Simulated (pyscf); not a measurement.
Elementary routes open to HO–SiH(OH)–OH (SMILES O[SiH](O)O) + NH₃ (SMILES N) in the gas phase (singlet surface):
A. H₂O (SMILES O) + H₂N–SiH(OH)–OH (SMILES N[SiH](O)O) (O–Si, H–N broken; H–O, N–Si formed)
B. H₂N–Si(OH)(OH)–OH (SMILES N[Si](O)(O)O) + H₂ (SMILES [H][H]) (H–Si, H–N broken; N–Si, H–H formed)

Single points on ωB97X-D3(BJ)/def2-SVP structures (PySCF, gas phase).

**Question.** Rank the routes by free-energy barrier at 600 K, lowest first, for ωB97M-D3(BJ)/def2-TZVP energies (ideal gas, 1 atm, RRHO with modes under 100 cm⁻¹ raised to 100, one conformer, R ln 2 for rigid chiral ones).

**Answer.** A (214.8 kJ/mol), B (219.3 kJ/mol)

Route A is the fastest of these, ahead of the next by 4.5 kJ/mol. The most stable products are those of B (ΔG = -46.9 kJ/mol), whose barrier is 4.5 kJ/mol higher: the kinetic and the thermodynamic product differ. At 1200 K A is still the fastest. A: On the reactant side the descent ends in an adduct with a N–Si contact (not fully relaxed), 14.8 kJ/mol under the separated species and 129.2 kJ/mol under the saddle at ωB97X-D3(BJ)/def2-TZVP. On the product side the descent ends in a bound adduct, 45.1 kJ/mol under the separated species and 110.3 kJ/mol under the saddle at ωB97X-D3(BJ)/def2-TZVP. B: On the reactant side the descent ends in an adduct with a N–Si contact (not fully relaxed), 25.2 kJ/mol under the separated species and 156.1 kJ/mol under the saddle at ωB97X-D3(BJ)/def2-TZVP. Only these routes are compared; each barrier is that of the saddle found, and lower ones may exist.
